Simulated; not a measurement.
Stretching the C1–H2 bond in CH3 (SMILES [CH3]) (multiplicity 2 held, fragments rigid). Energies count from the point at 1.079 Å.
Geometry at that point (charge 0, multiplicity 2):
```xyz
4

C      0.0000     0.0000     0.0000
H      1.0691    -0.1456    -0.0023
H     -0.6606    -0.8531     0.0045
H     -0.4085     0.9987    -0.0022
```

Unrestricted levels (U-) break spin symmetry where that is lower. Active spaces are followed from a long bond inwards. Levels need not reach the same state.

Frozen-core correlation.

Programs: an electronic-structure code (Gaussian basis) for Hartree–Fock, density functionals and correlated methods. Each number belongs to the level named beside it.

U-PBE/cc-pVTZ gives 116.97 kcal/mol for the energy at R = 3.453 Å.

Problem. How do the other levels lie against it? Give each less PBE: U-r2SCAN/cc-pVTZ, U-wB97X-V/cc-pVTZ, U-MP2/cc-pVTZ, U-CCSD(T)/cc-pVTZ, SC-NEVPT2 on CASSCF(3,3)/cc-pVTZ, FIC-MRCISD+Q on CASSCF(3,3)/cc-pVTZ.

Solution. U-r2SCAN/cc-pVTZ -1.32; U-wB97X-V/cc-pVTZ 2.91; U-MP2/cc-pVTZ -2.41; U-CCSD(T)/cc-pVTZ -0.50; SC-NEVPT2 on CASSCF(3,3)/cc-pVTZ -2.49; FIC-MRCISD+Q on CASSCF(3,3)/cc-pVTZ -1.08 kcal/mol. 1 of 6 lie above PBE; the widest gap is to U-wB97X-V/cc-pVTZ.

Doubts at one or more of the structures used: a spin-contaminated determinant (U-PBE/cc-pVTZ, U-r2SCAN/cc-pVTZ, U-wB97X-V/cc-pVTZ, U-MP2/cc-pVTZ, U-CCSD(T)/cc-pVTZ).

The program is a first-principles code.
